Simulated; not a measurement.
## Errors in the atomisation enthalpy at 298 K

10 molecules with nitrogen; the atomisation enthalpy at 298 K in kJ/mol, computed less measured. Shapes, held fixed at every level: PBE0-D4/def2-TZVP. Flexible molecules stand in one conformer, not always the lowest. Thermal terms are harmonic and unscaled (PBE0-D4/def2-TZVP); the spin-orbit lowering of the free atoms is taken from their spectra. Programs: an electronic-structure code. Measured values: CRC Handbook of Chemistry and Physics.

Levels: A = MP2/def2-TZVPP; B = CCSD(T)/def2-TZVPP; C = CCSD/def2-TZVPP.

| molecule | from tabulated heats | A | B | C |
| --- | --- | --- | --- | --- |
| C3H2N2 (malononitrile) | 3266 | +24 | -113 | -200 |
| C2H5NO (SMILES CC(N)=O) | 3484 | -38 | -112 | -175 |
| C4H4N2 (succinonitrile) | 4475 | 0 | -150 | -250 |
| C4H5N (cyclopropanecarbonitrile) | 4247 | -17 | -131 | -212 |
| C3H7N (cyclopropylamine) | 4072 | -57 | -113 | -172 |
| C2H8N2 (ethylenediamine) | 4141 | -93 | -127 | -186 |
| C3H7NO (dimethylformamide) | 4591 | -47 | -133 | -212 |
| C4H7N (butyronitrile) | 4832 | -43 | -131 | -207 |
| C5H7N (1-methylpyrrole) | 5480 | -23 | -162 | -265 |
| C4H9NO (SMILES CCCC(N)=O) | 5833 | -68 | -167 | -258 |

(1) Which level does best on this set, which worst, and which err to one side?

Results:

(1) 
| level | kind | mean error | mean absolute error | worst case |
| --- | --- | --- | --- | --- |
| MP2/def2-TZVPP | perturbation theory | -36.2 | 41.0 | C2H8N2 |
| CCSD(T)/def2-TZVPP | coupled cluster or CI | -133.9 | 133.9 | C4H9NO |
| CCSD/def2-TZVPP | coupled cluster or CI | -213.7 | 213.7 | C5H7N |

On this set MP2/def2-TZVPP has the smallest mean absolute error and CCSD/def2-TZVPP the largest. MP2/def2-TZVPP is too low in 8 of 10; CCSD(T)/def2-TZVPP is too low in 10 of 10; CCSD/def2-TZVPP is too low in 10 of 10. Heats of the atoms come from ATcT where it has them. For CCSD(T)/def2-TZVPP and CCSD/def2-TZVPP the error tends to grow with the atomisation enthalpy. Correlated wave functions converge slowly with the basis. CCSD also lacks the triples, which bind further. The set is small.

Wall time of the runs with 7 to 15 atoms in the input: CCSD(T)/def2-TZVPP single point (10 runs), 4.3 s to 4.8 min each on 2 to 4 threads, plus one NVIDIA H100 GPU for one of the runs; PBE0-D4/def2-TZVP vibrational analysis (10 runs), 45 s to 3.4 min each on 2 to 4 threads, plus one NVIDIA H100 GPU for one of the runs. They ran on 2 to 4 threads of various AMD EPYC and Arm Neoverse processors, plus one NVIDIA H100 GPU for 2 of the runs. Each time covers all that its run computed. The hosts and some GPUs were shared, so the times are rough. The program was a development build.
